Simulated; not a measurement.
We consider cubic ReO3, described by PBE0 (plane waves, PAW).

Numerical settings: plane-wave cutoff 460 eV, 8×8×8 k mesh, Fermi–Dirac smearing 0.05 eV, no spin polarisation, scalar-relativistic PAW data made under PBE.

Pressure at four volumes; x = ln(V/12.922 Å³). One pressure is withheld.

| V (Å³/atom) | x | P (GPa) |
|---|---|---|
| 12.276 | -0.0513 | 16.92 |
| 12.922 | 0.0000 | 0.54 |
| 13.212 | 0.0222 | -5.48 |
| 13.568 | 0.0488 | ? |

Pass a parabola P(x) through the three rows shown, estimate the bulk modulus and its pressure derivative near zero pressure, and predict the withheld pressure.

Slopes between the rows: (0.54 − (16.92))/(0.0000 − (-0.0513)) = -319.30 and (-5.48 − (0.54))/(0.0222 − (0.0000)) = -271.17 GPa. Their difference over the span 0.0735 is c = 48.13/0.0735 = 654.8 GPa, so P(x) = 16.92 + (-319.30)(x − (-0.0513)) + 654.8 (x − (-0.0513))(x − (0.0000)). At the middle row B = −dP/dx = −[-319.30 + 654.8 × 0.0513] = 285.7 GPa, and B′ = dB/dP = 2c/B = 4.6. At x = 0.0488 the parabola gives -11.84 GPa; the run gives -11.91 GPa. The Birch–Murnaghan fit to the energies at all volumes has B0 = 282 GPa and B′ = 4.5.

Note: the run has no spin polarisation, so it can have missed a magnetic state.

Spin–orbit coupling is not included.

The program is a first-principles code.
